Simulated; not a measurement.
Molecule: CH$_{2}$N, net charge 0, doublet state. It need not be the lowest isomer of its formula. SMILES: [CH2][N]
Coordinates optimised at B3LYP-D3(BJ)/def2-TZVP:
```xyz
4

C     -0.0120     0.0143    -0.5005
N      0.0177    -0.0210     0.7362
H      0.8654     0.3150    -1.0886
H     -0.9171    -0.2537    -1.0620
```
Charge 0, spin multiplicity 2.

Quantity: vertical electron affinity (to the singlet state of charge -1; a negative value means that the extra electron is unbound and the number depends on the basis; each state is the SCF solution reached for its spin; the UHF <S^2> is 0.93 for the doublet (pure: 0.75)), in eV. Cores are frozen in the correlated levels unless marked. UHF or UKS for open shells. Spin-orbit coupling is left out. No relativistic terms. Anions need diffuse functions: aug- sets have them; def2-D sets add few. Basis-set limits of correlation are two-point, X^-3; Hartree-Fock from the larger set.

CCSD(T)/CBS(def2-TZVPPD,def2-QZVPPD) gives 0.32 eV.

**Question.** Another calculation gave 0.11 eV. Which level was it?
(A) r2SCAN/def2-TZVPD
(B) SVWN5/def2-TZVPD
(C) PBE/def2-TZVPD
(D) BHLYP/def2-TZVPD

**Answer.** A, r2SCAN/def2-TZVPD. The others give 0.31 (PBE), 0.57 (SVWN5), -0.02 (BHLYP) eV.
